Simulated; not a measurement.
LiH, closed-shell singlet (the spin of the measured ground state), most abundant isotopes (1.0078 and 7.0160 u). Constants from fifth-degree fits in 1/R to seven points on the lowest solution found; no spin–orbit coupling, no relativity up to Kr; ω_e x_e and α_e move by some per cent with the fit.

Correlated levels freeze the inner cores; with def2 sets outer-core shells near the valence are correlated too.

Codes used: unnamed code (Gaussian basis) for Hartree–Fock, density functionals and correlated methods. Each number belongs to the level named beside it.

Total energies (hartree; each atom in its lowest state at that level) and vibrational constants (cm⁻¹):

| level | E(LiH) at r_e | E(H) | E(Li) | ω_e | ω_e x_e |
|---|---|---|---|---|---|
| PBE/def2-TZVPP | -8.045924 | -0.499616 | -7.461919 | 1377 | 22 |
| B3LYP/def2-TZVPP | -8.087427 | -0.502154 | -7.492798 | 1418 | 23 |
| wB97M-V/def2-TZVPP | -8.062273 | -0.494111 | -7.472067 | 1417 | 21 |
| CCSD(T)/def2-QZVPP | -8.059442 | -0.499983 | -7.467933 | 1402 | 23 |

**Question.** Work out D_e and D₀ in eV.

**Answer.** 
D_e = E(H) + E(Li) − E(molecule), times 27.2114 eV; D₀ = D_e − (ω_e/2 − ω_e x_e/4)/8065.54.
- PBE/def2-TZVPP: D_e = 2.296, zero point 0.085, D₀ = 2.212 eV, -0.20 eV from the measured value
- B3LYP/def2-TZVPP: D_e = 2.516, zero point 0.087, D₀ = 2.429 eV, 0.02 eV from the measured value
- wB97M-V/def2-TZVPP: D_e = 2.615, zero point 0.087, D₀ = 2.528 eV, 0.11 eV from the measured value
- CCSD(T)/def2-QZVPP: D_e = 2.491, zero point 0.086, D₀ = 2.404 eV, -0.01 eV from the measured value
Measured D₀ = 2.414 eV [from 0 K enthalpies of formation in NIST CCCBDB]; it holds the spin–orbit terms that these runs lack.

The program is a first-principles code.
